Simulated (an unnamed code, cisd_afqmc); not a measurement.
Species: P, charge 0, quartet.

Property: first ionisation energy (P+ (triplet) against P (quartet)), in eV. Radicals and triplets start from unrestricted determinants; spin-orbit coupling is neglected. Cores are frozen in correlated methods. Rows without X2C or -DK are non-relativistic. AFQMC/CISD: phaseless, guided by CISD from CCSD amplitudes; bars are statistical, one sigma. Outlying blocks are dropped, and bars are widened where a walk drifts. Over all cases where full CI ran beside it in this data, AFQMC minus full CI had a median of +0.1 mEh and passed +0.4 mEh in a tenth of the cases. CBS(X,Y): correlation extrapolated as X^-3, Hartree-Fock from the larger set. A bracket is a step between two methods taken in the basis named. The functionals are non-relativistic, so their misses hold any scalar relativity. Double hybrids freeze cores in their MP2 part. 'core' is core correlation in cc-pwCVTZ (1s frozen past Ne), 'X2C' scalar relativity in cc-pVTZ-DK, both at CCSD(T). Full CI freezes restricted core orbitals, also for open shells; the composite that ends in it estimates full CI at the basis-set limit.

Measured: 10.49 eV (NIST values in pymatgen's periodic table), between the lowest fine-structure levels.

```
level                                                                                                                                   program  first ionisation energy (eV)  error against that value
-----------------------------------------------------------------------------------------------------------------------------------  ----------  ----------------------------  ------------------------
PBE/def2-TZVPD                                                                                                                          unnamed                         10.48                     -0.01
B3LYP/def2-TZVPD                                                                                                                        unnamed                         10.38                     -0.11
B2PLYP/def2-TZVPD                                                                                                                       unnamed                         10.33                     -0.16
B2GP-PLYP/def2-TZVPD                                                                                                                    unnamed                         10.36                     -0.13
CCSD/aug-cc-pV(D+d)Z                                                                                                                    unnamed                         10.32                     -0.17
CCSD/aug-cc-pV(T+d)Z                                                                                                                    unnamed                         10.43                     -0.06
CCSD(T)/aug-cc-pV(Q+d)Z                                                                                                                 unnamed                         10.50                      0.01
AFQMC/CISD/aug-cc-pV(D+d)Z                                                                                                           cisd_afqmc                  10.34 ± 0.01                     -0.15
AFQMC/CISD/aug-cc-pV(T+d)Z                                                                                                           cisd_afqmc                  10.48 ± 0.01                     -0.01
CCSD(T)/CBS(aug-cc-pV(T+d)Z,aug-cc-pV(Q+d)Z) + [FCI - CCSD(T)]/aug-cc-pV(D+d)Z + core + X2C                                             unnamed                         10.52                      0.03
CCSD(T)/CBS(aug-cc-pV(T+d)Z,aug-cc-pV(Q+d)Z) + [CCSDT(Q) - CCSD(T)]/aug-cc-pV(Q+d)Z + [FCI - CCSDT(Q)]/aug-cc-pV(T+d)Z + core + X2C     unnamed                         10.52                      0.03
```

The unnamed code is a first-principles code.
